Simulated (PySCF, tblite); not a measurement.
# CH₂FIO, a complex of two parts: infrared bands, interaction energy, NMR shifts, spin-spin couplings and core binding energies, part 3 of 4

tblite 0.8.0 and PySCF 2.14.0. Atoms count from 0, parts from 1. Earlier steps stand in the parts before.

## 8. Interaction energy: M06-2X/cc-pVTZ I:def2-SVP

Job settings and geometry (Å):

```
{"job": {"kind": "inter", "xc": "M06-2X", "basis": {"default": "cc-pVTZ", "I": "def2-SVP"}}, "charge": 0, "multiplicity": 1, "parts": [{"atoms": "0-1", "charge": 0, "multiplicity": 1}, {"atoms": "2-5", "charge": 0, "multiplicity": 1}]}
I      0.518969     0.452194    -0.716735
F     -0.632123    -0.301029     0.716965
C      2.230647     2.666000    -2.581510
O      2.005847     1.488926    -2.560091
H      2.864396     3.111798    -3.360232
H      1.824381     3.364202    -1.837323
```

Level: M06-2X/cc-pVTZ I:def2-SVP interaction energy, counterpoise and uncorrected, gas phase.

Output:

```text
part 1, own basis, geometry of the cluster
coarse grid: 13328 points
cycle   1  E = -396.0604195408  dE = -2.998e+01  |g| = 2.701e+00  |ddm| = 7.935e+00
cycle   2  E = -396.5408488412  dE = -4.804e-01  |g| = 2.336e+00  |ddm| = 6.050e+00
cycle   3  E = -397.3777524145  dE = -8.369e-01  |g| = 5.622e-01  |ddm| = 2.719e+00
cycle   4  E = -397.4130454952  dE = -3.529e-02  |g| = 2.122e-01  |ddm| = 6.752e-01
cycle   5  E = -397.4198423664  dE = -6.797e-03  |g| = 1.680e-02  |ddm| = 2.030e-01
cycle   6  E = -397.4199189746  dE = -7.661e-05  |g| = 4.840e-03  |ddm| = 2.432e-02
cycle   7  E = -397.4199238870  dE = -4.912e-06  |g| = 8.472e-04  |ddm| = 5.718e-03
final grid: 25648 points
cycle   8  E = -397.4202650130  dE = -3.910e-06  |g| = 8.049e-04  |ddm| = 6.112e-03
cycle   9  E = -397.4202651113  dE = -9.834e-08  |g| = 7.192e-04  |ddm| = 1.545e-03
cycle  10  E = -397.4202651821  dE = -7.076e-08  |g| = 2.318e-04  |ddm| = 8.028e-04
cycle  11  E = -397.4202651984  dE = -1.628e-08  |g| = 6.216e-05  |ddm| = 4.008e-04
cycle  12  E = -397.4202652015  dE = -3.130e-09  |g| = 2.044e-05  |ddm| = 1.929e-04
cycle  13  E = -397.4202652024  dE = -8.668e-10  |g| = 3.890e-06  |ddm| = 1.499e-04
converged SCF energy = -397.4202652024

part 2, own basis, geometry of the cluster
coarse grid: 15304 points
cycle   1  E = -114.3945269870  dE =  2.394e-01  |g| = 6.936e-01  |ddm| = 3.750e+00
cycle   2  E = -114.2340901859  dE =  1.604e-01  |g| = 1.205e+00  |ddm| = 1.906e+00
cycle   3  E = -114.4959017747  dE = -2.618e-01  |g| = 3.331e-02  |ddm| = 1.204e+00
cycle   4  E = -114.4962334528  dE = -3.317e-04  |g| = 1.581e-02  |ddm| = 5.550e-02
cycle   5  E = -114.4962903913  dE = -5.694e-05  |g| = 4.375e-03  |ddm| = 2.403e-02
cycle   6  E = -114.4962953217  dE = -4.930e-06  |g| = 9.317e-04  |ddm| = 8.478e-03
final grid: 33160 points
cycle   7  E = -114.4965488448  dE = -3.846e-06  |g| = 9.010e-04  |ddm| = 8.757e-03
cycle   8  E = -114.4965487673  dE =  7.742e-08  |g| = 1.212e-03  |ddm| = 2.251e-03
cycle   9  E = -114.4965490061  dE = -2.388e-07  |g| = 1.049e-04  |ddm| = 1.248e-03
cycle  10  E = -114.4965490100  dE = -3.862e-09  |g| = 4.438e-05  |ddm| = 2.260e-04
cycle  11  E = -114.4965490107  dE = -6.661e-10  |g| = 1.163e-05  |ddm| = 8.409e-05
converged SCF energy = -114.4965490107

part 1, own basis, relaxed alone
coarse grid: 13328 points
cycle   1  E = -396.1012837377  dE = -3.000e+01  |g| = 2.685e+00  |ddm| = 7.940e+00
cycle   2  E = -396.6103570263  dE = -5.091e-01  |g| = 2.254e+00  |ddm| = 5.977e+00
cycle   3  E = -397.3795245100  dE = -7.692e-01  |g| = 5.580e-01  |ddm| = 2.632e+00
cycle   4  E = -397.4148156293  dE = -3.529e-02  |g| = 2.026e-01  |ddm| = 6.598e-01
cycle   5  E = -397.4209632621  dE = -6.148e-03  |g| = 1.527e-02  |ddm| = 1.939e-01
cycle   6  E = -397.4210303093  dE = -6.705e-05  |g| = 4.712e-03  |ddm| = 2.305e-02
cycle   7  E = -397.4210351363  dE = -4.827e-06  |g| = 7.126e-04  |ddm| = 5.721e-03
final grid: 25648 points
cycle   8  E = -397.4212509075  dE = -2.020e-06  |g| = 2.037e-03  |ddm| = 5.858e-03
cycle   9  E = -397.4212503952  dE =  5.123e-07  |g| = 2.833e-03  |ddm| = 4.216e-03
cycle  10  E = -397.4212515089  dE = -1.114e-06  |g| = 9.116e-05  |ddm| = 2.445e-03
cycle  11  E = -397.4212515119  dE = -2.968e-09  |g| = 4.994e-05  |ddm| = 1.827e-04
cycle  12  E = -397.4212515126  dE = -7.210e-10  |g| = 6.807e-06  |ddm| = 8.372e-05
converged SCF energy = -397.4212515126

part 2, own basis, relaxed alone
coarse grid: 15304 points
cycle   1  E = -114.3962388549  dE =  2.465e-01  |g| = 6.895e-01  |ddm| = 3.751e+00
cycle   2  E = -114.2428897463  dE =  1.533e-01  |g| = 1.187e+00  |ddm| = 1.879e+00
cycle   3  E = -114.4958733246  dE = -2.530e-01  |g| = 3.222e-02  |ddm| = 1.183e+00
cycle   4  E = -114.4961919100  dE = -3.186e-04  |g| = 1.519e-02  |ddm| = 5.405e-02
cycle   5  E = -114.4962449648  dE = -5.305e-05  |g| = 4.256e-03  |ddm| = 2.318e-02
cycle   6  E = -114.4962496287  dE = -4.664e-06  |g| = 9.507e-04  |ddm| = 8.270e-03
final grid: 33160 points
cycle   7  E = -114.4964709973  dE = -4.015e-06  |g| = 5.666e-04  |ddm| = 1.006e-02
cycle   8  E = -114.4964710715  dE = -7.419e-08  |g| = 3.279e-04  |ddm| = 1.352e-03
cycle   9  E = -114.4964710819  dE = -1.042e-08  |g| = 2.112e-04  |ddm| = 5.538e-04
cycle  10  E = -114.4964710899  dE = -7.934e-09  |g| = 6.104e-05  |ddm| = 2.728e-04
cycle  11  E = -114.4964710906  dE = -7.140e-10  |g| = 7.225e-06  |ddm| = 8.154e-05
converged SCF energy = -114.4964710906

cluster
final grid: 58808 points
cycle   1  E = -511.9342938713  dE = -1.464e-02  |g| = 5.217e-02  |ddm| = 5.682e-01
cycle   2  E = -511.9350393162  dE = -7.454e-04  |g| = 4.668e-02  |ddm| = 1.470e-01
cycle   3  E = -511.9354147012  dE = -3.754e-04  |g| = 1.520e-02  |ddm| = 5.987e-02
cycle   4  E = -511.9354673697  dE = -5.267e-05  |g| = 4.091e-03  |ddm| = 2.331e-02
cycle   5  E = -511.9354740936  dE = -6.724e-06  |g| = 1.061e-03  |ddm| = 1.147e-02
cycle   6  E = -511.9354743581  dE = -2.646e-07  |g| = 3.640e-04  |ddm| = 1.887e-03
cycle   7  E = -511.9354743788  dE = -2.065e-08  |g| = 2.590e-04  |ddm| = 6.257e-04
cycle   8  E = -511.9354743918  dE = -1.297e-08  |g| = 2.544e-05  |ddm| = 3.300e-04
cycle   9  E = -511.9354743923  dE = -5.369e-10  |g| = 1.033e-05  |ddm| = 8.525e-05
converged SCF energy = -511.9354743923

part 1 in the basis of the cluster
final grid: 58808 points
cycle   1  E = -397.4210661290  dE = -7.975e-04  |g| = 3.883e-03  |ddm| = 2.012e-01
cycle   2  E = -397.4210745912  dE = -8.462e-06  |g| = 1.927e-03  |ddm| = 1.565e-02
cycle   3  E = -397.4210749014  dE = -3.102e-07  |g| = 1.768e-03  |ddm| = 3.548e-03
cycle   4  E = -397.4210754187  dE = -5.173e-07  |g| = 1.490e-04  |ddm| = 1.741e-03
cycle   5  E = -397.4210754263  dE = -7.607e-09  |g| = 6.048e-05  |ddm| = 3.140e-04
cycle   6  E = -397.4210754277  dE = -1.388e-09  |g| = 1.232e-05  |ddm| = 1.106e-04
cycle   7  E = -397.4210754278  dE = -9.715e-11  |g| = 3.306e-06  |ddm| = 3.284e-05
converged SCF energy = -397.4210754278

part 2 in the basis of the cluster
final grid: 58808 points
cycle   1  E = -114.4972113107  dE = -6.789e-04  |g| = 4.831e-03  |ddm| = 2.420e-01
cycle   2  E = -114.4972247761  dE = -1.347e-05  |g| = 3.510e-03  |ddm| = 2.456e-02
cycle   3  E = -114.4972264861  dE = -1.710e-06  |g| = 2.014e-03  |ddm| = 5.483e-03
cycle   4  E = -114.4972272726  dE = -7.865e-07  |g| = 2.719e-04  |ddm| = 2.740e-03
cycle   5  E = -114.4972272904  dE = -1.783e-08  |g| = 4.428e-05  |ddm| = 5.157e-04
cycle   6  E = -114.4972272914  dE = -9.759e-10  |g| = 9.602e-06  |ddm| = 1.646e-04
converged SCF energy = -114.4972272914

Interaction energy (kcal/mol)
  counterpoise      -10.775
  uncorrected       -11.718
  dispersion part     0.000
  deformation         0.570
  binding           -10.205

Decomposition of the uncorrected value (kcal/mol)
  electrostatic     -16.334
  Pauli              14.542
  orbital            -9.925
  dispersion          0.000

Charge of each part in the cluster: -0.062 0.062
```

It took 29 s on 1 thread of Arm Neoverse N1, shared host; peak memory 0.54 GiB.

Counterpoise interaction energy: -10.78 kcal/mol.

## 9. Counterpoise and decomposition: r2SCAN-D4/def2-TZVP

Job settings and geometry (Å):

```
{"job": {"kind": "inter", "xc": "r2SCAN", "basis": "def2-TZVP", "disp": "d4", "scf": {"conv": 1e-11}}, "charge": 0, "multiplicity": 1, "parts": [{"atoms": "0-1", "charge": 0, "multiplicity": 1}, {"atoms": "2-5", "charge": 0, "multiplicity": 1}]}
I      0.518969     0.452194    -0.716735
F     -0.632123    -0.301029     0.716965
C      2.230647     2.666000    -2.581510
O      2.005847     1.488926    -2.560091
H      2.864396     3.111798    -3.360232
H      1.824381     3.364202    -1.837323
```

Method: r2SCAN-D4/def2-TZVP interaction energy, counterpoise and uncorrected, gas phase.

Output:

```text
part 1, own basis, geometry of the cluster
final grid: 25648 points
cycle   1  E = -395.4621580281  dE = -3.992e+01  |g| = 3.683e+00  |ddm| = 1.865e+01
cycle   2  E = -394.6457895679  dE =  8.164e-01  |g| = 4.537e+00  |ddm| = 8.812e+00
cycle   3  E = -397.5578539757  dE = -2.912e+00  |g| = 7.411e-01  |ddm| = 4.327e+00
cycle   4  E = -397.5151482956  dE =  4.271e-02  |g| = 8.109e-01  |ddm| = 8.703e-01
cycle   5  E = -397.6266731387  dE = -1.115e-01  |g| = 1.091e-01  |ddm| = 5.764e-01
cycle   6  E = -397.6289906064  dE = -2.317e-03  |g| = 2.589e-02  |ddm| = 7.775e-02
cycle   7  E = -397.6290705518  dE = -7.995e-05  |g| = 6.223e-03  |ddm| = 1.830e-02
cycle   8  E = -397.6290774755  dE = -6.924e-06  |g| = 6.527e-04  |ddm| = 5.926e-03
cycle   9  E = -397.6290775406  dE = -6.512e-08  |g| = 1.297e-04  |ddm| = 8.176e-04
cycle  10  E = -397.6290775439  dE = -3.301e-09  |g| = 2.106e-05  |ddm| = 1.160e-04
cycle  11  E = -397.6290775440  dE = -1.024e-10  |g| = 1.332e-06  |ddm| = 1.951e-05
cycle  12  E = -397.6290775440  dE =  3.070e-12  |g| = 3.153e-07  |ddm| = 2.561e-06
converged SCF energy = -397.6290775440

part 2, own basis, geometry of the cluster
final grid: 33160 points
cycle   1  E = -114.3812939817  dE =  2.223e-01  |g| = 7.368e-01  |ddm| = 1.462e+00
cycle   2  E = -113.7024231727  dE =  6.789e-01  |g| = 1.918e+00  |ddm| = 2.206e+00
cycle   3  E = -114.4830736089  dE = -7.807e-01  |g| = 9.637e-02  |ddm| = 1.851e+00
cycle   4  E = -114.4847270975  dE = -1.653e-03  |g| = 5.589e-02  |ddm| = 9.029e-02
cycle   5  E = -114.4854366507  dE = -7.096e-04  |g| = 9.185e-03  |ddm| = 3.958e-02
cycle   6  E = -114.4854564269  dE = -1.978e-05  |g| = 8.946e-04  |ddm| = 7.463e-03
cycle   7  E = -114.4854565692  dE = -1.422e-07  |g| = 7.374e-05  |ddm| = 6.701e-04
cycle   8  E = -114.4854565705  dE = -1.302e-09  |g| = 1.974e-05  |ddm| = 9.777e-05
cycle   9  E = -114.4854565706  dE = -8.700e-11  |g| = 9.874e-07  |ddm| = 1.623e-05
cycle  10  E = -114.4854565706  dE = -4.263e-13  |g| = 9.336e-08  |ddm| = 7.692e-07
converged SCF energy = -114.4854565706

part 1, own basis, relaxed alone
final grid: 25648 points
cycle   1  E = -395.5131843644  dE = -3.995e+01  |g| = 3.674e+00  |ddm| = 1.865e+01
cycle   2  E = -394.7815832937  dE =  7.316e-01  |g| = 4.461e+00  |ddm| = 8.772e+00
cycle   3  E = -397.5570038542  dE = -2.775e+00  |g| = 7.453e-01  |ddm| = 4.296e+00
cycle   4  E = -397.5215848757  dE =  3.542e-02  |g| = 7.969e-01  |ddm| = 8.541e-01
cycle   5  E = -397.6288018131  dE = -1.072e-01  |g| = 9.162e-02  |ddm| = 5.557e-01
cycle   6  E = -397.6304169357  dE = -1.615e-03  |g| = 1.988e-02  |ddm| = 6.726e-02
cycle   7  E = -397.6304679289  dE = -5.099e-05  |g| = 5.794e-03  |ddm| = 1.452e-02
cycle   8  E = -397.6304731355  dE = -5.207e-06  |g| = 6.188e-04  |ddm| = 4.959e-03
cycle   9  E = -397.6304731935  dE = -5.799e-08  |g| = 1.089e-04  |ddm| = 7.742e-04
cycle  10  E = -397.6304731958  dE = -2.286e-09  |g| = 1.800e-05  |ddm| = 1.037e-04
cycle  11  E = -397.6304731959  dE = -7.321e-11  |g| = 1.424e-06  |ddm| = 1.733e-05
cycle  12  E = -397.6304731959  dE = -4.547e-13  |g| = 2.830e-07  |ddm| = 2.437e-06
converged SCF energy = -397.6304731959

part 2, own basis, relaxed alone
final grid: 33160 points
cycle   1  E = -114.3824564255  dE =  2.284e-01  |g| = 7.342e-01  |ddm| = 1.467e+00
cycle   2  E = -113.7200354906  dE =  6.624e-01  |g| = 1.901e+00  |ddm| = 2.146e+00
cycle   3  E = -114.4830774069  dE = -7.630e-01  |g| = 9.626e-02  |ddm| = 1.792e+00
cycle   4  E = -114.4847321106  dE = -1.655e-03  |g| = 5.539e-02  |ddm| = 8.967e-02
cycle   5  E = -114.4854284584  dE = -6.963e-04  |g| = 9.102e-03  |ddm| = 3.950e-02
cycle   6  E = -114.4854480101  dE = -1.955e-05  |g| = 8.464e-04  |ddm| = 7.428e-03
cycle   7  E = -114.4854481366  dE = -1.264e-07  |g| = 7.258e-05  |ddm| = 6.256e-04
cycle   8  E = -114.4854481378  dE = -1.265e-09  |g| = 1.825e-05  |ddm| = 9.569e-05
cycle   9  E = -114.4854481379  dE = -7.643e-11  |g| = 9.501e-07  |ddm| = 1.492e-05
cycle  10  E = -114.4854481379  dE =  1.990e-13  |g| = 8.313e-08  |ddm| = 8.045e-07
converged SCF energy = -114.4854481379

cluster
final grid: 58808 points
cycle   1  E = -512.1289172684  dE = -1.662e-02  |g| = 1.457e-01  |ddm| = 6.852e-01
cycle   2  E = -512.1050258989  dE =  2.389e-02  |g| = 3.892e-01  |ddm| = 4.267e-01
cycle   3  E = -512.1337260795  dE = -2.870e-02  |g| = 5.206e-02  |ddm| = 2.676e-01
cycle   4  E = -512.1344085804  dE = -6.825e-04  |g| = 1.415e-02  |ddm| = 5.734e-02
cycle   5  E = -512.1344359588  dE = -2.738e-05  |g| = 7.392e-03  |ddm| = 9.614e-03
cycle   6  E = -512.1344452664  dE = -9.308e-06  |g| = 2.062e-03  |ddm| = 5.082e-03
cycle   7  E = -512.1344460342  dE = -7.678e-07  |g| = 5.002e-04  |ddm| = 1.362e-03
cycle   8  E = -512.1344460671  dE = -3.291e-08  |g| = 1.051e-04  |ddm| = 3.607e-04
cycle   9  E = -512.1344460695  dE = -2.393e-09  |g| = 1.519e-05  |ddm| = 1.119e-04
cycle  10  E = -512.1344460696  dE = -4.661e-11  |g| = 4.834e-06  |ddm| = 1.915e-05
cycle  11  E = -512.1344460696  dE = -4.661e-12  |g| = 1.324e-06  |ddm| = 8.442e-06
converged SCF energy = -512.1344460696

part 1 in the basis of the cluster
final grid: 58808 points
cycle   1  E = -397.6293964633  dE = -3.191e-04  |g| = 1.560e-03  |ddm| = 2.175e-01
cycle   2  E = -397.6293962263  dE =  2.371e-07  |g| = 2.324e-03  |ddm| = 6.086e-03
cycle   3  E = -397.6293969945  dE = -7.682e-07  |g| = 1.056e-03  |ddm| = 1.942e-03
cycle   4  E = -397.6293971889  dE = -1.944e-07  |g| = 1.589e-04  |ddm| = 7.759e-04
cycle   5  E = -397.6293971917  dE = -2.797e-09  |g| = 7.363e-05  |ddm| = 1.943e-04
cycle   6  E = -397.6293971924  dE = -7.124e-10  |g| = 6.117e-06  |ddm| = 5.958e-05
cycle   7  E = -397.6293971924  dE = -4.889e-12  |g| = 1.598e-06  |ddm| = 8.324e-06
converged SCF energy = -397.6293971924

part 2 in the basis of the cluster
final grid: 58808 points
cycle   1  E = -114.4857306006  dE = -2.779e-04  |g| = 2.154e-03  |ddm| = 1.209e-01
cycle   2  E = -114.4857290625  dE =  1.538e-06  |g| = 4.033e-03  |ddm| = 6.321e-03
cycle   3  E = -114.4857319146  dE = -2.852e-06  |g| = 9.154e-04  |ddm| = 2.571e-03
cycle   4  E = -114.4857320732  dE = -1.586e-07  |g| = 2.833e-04  |ddm| = 6.282e-04
cycle   5  E = -114.4857320924  dE = -1.920e-08  |g| = 2.430e-05  |ddm| = 2.736e-04
cycle   6  E = -114.4857320926  dE = -1.540e-10  |g| = 5.226e-06  |ddm| = 2.521e-05
cycle   7  E = -114.4857320926  dE = -6.025e-12  |g| = 1.298e-06  |ddm| = 6.237e-06
converged SCF energy = -114.4857320926

Interaction energy (kcal/mol)
  counterpoise      -12.434
  uncorrected       -12.810
  dispersion part    -0.312
  deformation         0.871
  binding           -11.563

Decomposition of the uncorrected value (kcal/mol)
  electrostatic     -16.004
  Pauli              17.401
  orbital           -13.895
  dispersion         -0.312

Charge of each part in the cluster: -0.094 0.094
```

Run time: 34 s. Hardware: 1 thread of Arm Neoverse N1, shared host; peak memory 0.49 GiB.

Counterpoise interaction energy: -12.43 kcal/mol.

## 10. Interaction energy: minimum 2 of the search, PBE0-D3(BJ)/def2-TZVPD

Job settings and geometry (Å):

```
{"job": {"kind": "inter", "xc": "PBE0", "basis": "def2-TZVPD", "disp": "d3bj"}, "charge": 0, "multiplicity": 1, "parts": [{"atoms": "0-1", "charge": 0, "multiplicity": 1}, {"atoms": "2-5", "charge": 0, "multiplicity": 1}]}
I      0.913943    -0.039383     0.044895
F     -1.031760     0.129510     0.142017
C     -1.322455    -0.033734     3.065481
O     -0.272029    -0.541691     2.814587
H     -2.190526    -0.611019     3.422070
H     -1.503683     1.047980     2.960496
```

With the program's defaults for keys left out, this is: PBE0-D3(BJ)/def2-TZVPD interaction energy, counterpoise and uncorrected, gas phase.

Output:

```text
part 1, own basis, geometry of the cluster
coarse grid: 13328 points
cycle   1  E = -395.6407559726  dE = -4.042e+01  |g| = 3.439e+00  |ddm| = 1.915e+01
cycle   2  E = -393.8872979146  dE =  1.753e+00  |g| = 4.045e+00  |ddm| = 9.803e+00
cycle   3  E = -397.1937576665  dE = -3.306e+00  |g| = 1.143e+00  |ddm| = 6.934e+00
cycle   4  E = -397.3622127077  dE = -1.685e-01  |g| = 8.435e-01  |ddm| = 1.161e+00
cycle   5  E = -397.4684061271  dE = -1.062e-01  |g| = 1.600e-01  |ddm| = 4.885e-01
cycle   6  E = -397.4751185013  dE = -6.712e-03  |g| = 1.916e-02  |ddm| = 1.972e-01
cycle   7  E = -397.4751706642  dE = -5.216e-05  |g| = 1.383e-02  |ddm| = 2.708e-02
cycle   8  E = -397.4751930533  dE = -2.239e-05  |g| = 1.443e-03  |ddm| = 8.142e-03
cycle   9  E = -397.4751933832  dE = -3.299e-07  |g| = 2.196e-04  |ddm| = 1.004e-03
final grid: 25648 points
cycle  10  E = -397.4751777014  dE = -4.498e-08  |g| = 3.444e-04  |ddm| = 4.569e-04
cycle  11  E = -397.4751776414  dE =  6.002e-08  |g| = 6.977e-04  |ddm| = 5.638e-04
cycle  12  E = -397.4751777204  dE = -7.896e-08  |g| = 4.315e-05  |ddm| = 3.676e-04
cycle  13  E = -397.4751777206  dE = -2.170e-10  |g| = 6.759e-06  |ddm| = 3.561e-05
converged SCF energy = -397.4751777206

part 2, own basis, geometry of the cluster
coarse grid: 3416 points
cycle   1  E = -114.3222768551  dE =  2.298e-01  |g| = 7.065e-01  |ddm| = 1.365e+00
cycle   2  E = -113.9341350572  dE =  3.881e-01  |g| = 1.574e+00  |ddm| = 1.016e+00
cycle   3  E = -114.4210035724  dE = -4.869e-01  |g| = 3.390e-02  |ddm| = 6.912e-01
cycle   4  E = -114.4211803216  dE = -1.767e-04  |g| = 2.313e-02  |ddm| = 4.134e-02
cycle   5  E = -114.4212934235  dE = -1.131e-04  |g| = 5.486e-03  |ddm| = 1.321e-02
cycle   6  E = -114.4212992414  dE = -5.818e-06  |g| = 1.248e-03  |ddm| = 3.103e-03
final grid: 33160 points
cycle   7  E = -114.4193810601  dE = -7.952e-07  |g| = 1.023e-02  |ddm| = 5.071e-02
cycle   8  E = -114.4193216201  dE =  5.944e-05  |g| = 2.075e-02  |ddm| = 1.227e-02
cycle   9  E = -114.4193994008  dE = -7.778e-05  |g| = 7.540e-04  |ddm| = 8.616e-03
cycle  10  E = -114.4193995210  dE = -1.202e-07  |g| = 1.180e-04  |ddm| = 4.382e-04
cycle  11  E = -114.4193995241  dE = -3.115e-09  |g| = 1.428e-05  |ddm| = 8.362e-05
cycle  12  E = -114.4193995241  dE = -4.502e-11  |g| = 1.516e-06  |ddm| = 1.213e-05
converged SCF energy = -114.4193995241

part 1, own basis, relaxed alone: E = -397.4753073189 (as before)

part 2, own basis, relaxed alone: E = -114.4193926044 (as before)

cluster
final grid: 58808 points
cycle   1  E = -511.8932050514  dE = -3.348e-03  |g| = 3.281e-02  |ddm| = 3.595e-01
cycle   2  E = -511.8930589602  dE =  1.461e-04  |g| = 4.858e-02  |ddm| = 5.667e-02
cycle   3  E = -511.8934325592  dE = -3.736e-04  |g| = 1.160e-02  |ddm| = 2.906e-02
cycle   4  E = -511.8934562886  dE = -2.373e-05  |g| = 1.968e-03  |ddm| = 7.216e-03
cycle   5  E = -511.8934574910  dE = -1.202e-06  |g| = 5.392e-04  |ddm| = 3.422e-03
cycle   6  E = -511.8934576024  dE = -1.114e-07  |g| = 2.134e-04  |ddm| = 1.146e-03
cycle   7  E = -511.8934576142  dE = -1.183e-08  |g| = 7.552e-05  |ddm| = 3.552e-04
cycle   8  E = -511.8934576155  dE = -1.311e-09  |g| = 5.589e-05  |ddm| = 1.421e-04
cycle   9  E = -511.8934576161  dE = -6.139e-10  |g| = 1.522e-05  |ddm| = 6.300e-05
converged SCF energy = -511.8934576161

part 1 in the basis of the cluster
final grid: 58808 points
cycle   1  E = -397.4752899556  dE = -1.108e-04  |g| = 7.360e-04  |ddm| = 2.723e-01
cycle   2  E = -397.4752901345  dE = -1.789e-07  |g| = 3.083e-04  |ddm| = 9.296e-03
cycle   3  E = -397.4752901253  dE =  9.206e-09  |g| = 3.943e-04  |ddm| = 5.496e-04
cycle   4  E = -397.4752901488  dE = -2.351e-08  |g| = 7.907e-05  |ddm| = 2.476e-04
cycle   5  E = -397.4752901498  dE = -9.342e-10  |g| = 7.766e-06  |ddm| = 5.166e-05
converged SCF energy = -397.4752901498

part 2 in the basis of the cluster
final grid: 58808 points
cycle   1  E = -114.4194328046  dE = -2.959e-05  |g| = 2.889e-04  |ddm| = 1.651e-01
cycle   2  E = -114.4194328522  dE = -4.764e-08  |g| = 2.369e-05  |ddm| = 6.110e-03
cycle   3  E = -114.4194328524  dE = -2.320e-10  |g| = 1.610e-05  |ddm| = 3.181e-04
converged SCF energy = -114.4194328524

Interaction energy (kcal/mol)
  counterpoise       -0.323
  uncorrected        -0.412
  dispersion part    -1.117
  deformation         0.077
  binding            -0.246

Decomposition of the uncorrected value (kcal/mol)
  electrostatic      -5.285
  Pauli               8.250
  orbital            -2.259
  dispersion         -1.117

Charge of each part in the cluster: -0.012 0.012
```

Run time: 22 s. Hardware: 1 thread of Arm Neoverse N1, shared host; peak memory 0.61 GiB.

In short: -0.32 kcal/mol with counterpoise, basis-set superposition error 0.09.

(Continued in part 4 of 4.)
